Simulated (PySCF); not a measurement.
Lewis adducts of Zr(F)4. Gas-phase values, no solvent. One relaxed conformer stands for each flexible species; it need not be the lowest. Strings in code marks are SMILES.

Level of theory: PySCF 2.14.0 with PBE-D3(BJ)/def2-TZVP // BP86-D3(BJ)/def2-SVP. 

| species | HOMO (eV) | dipole moment (D) | HOMO–LUMO gap (eV) |
|---|---|---|---|
| free base NH3 (`N`) | -6.15 | 1.80 | [?] |
| free base H2O (`O`) | -6.96 | 2.07 | [?] |
| adduct with CH3OH ([Zr(F)4(CH3OH)]) | -8.23 | – | 6.52 |
| free base N(CH3)3 | -4.79 | [?] | 5.11 |
| adduct with CH3CN | -8.78 | 8.64 | 6.57 |
| free base CH3CN (`N#CC`) | -8.01 | 3.96 | [?] |

Fill in the missing entries.


- free base NH3 (`N`), HOMO–LUMO gap (eV): 6.28
- free base H2O (`O`), HOMO–LUMO gap (eV): 6.82
- free base N(CH3)3, dipole moment (D): 0.35
- free base CH3CN (`N#CC`), HOMO–LUMO gap (eV): 7.60
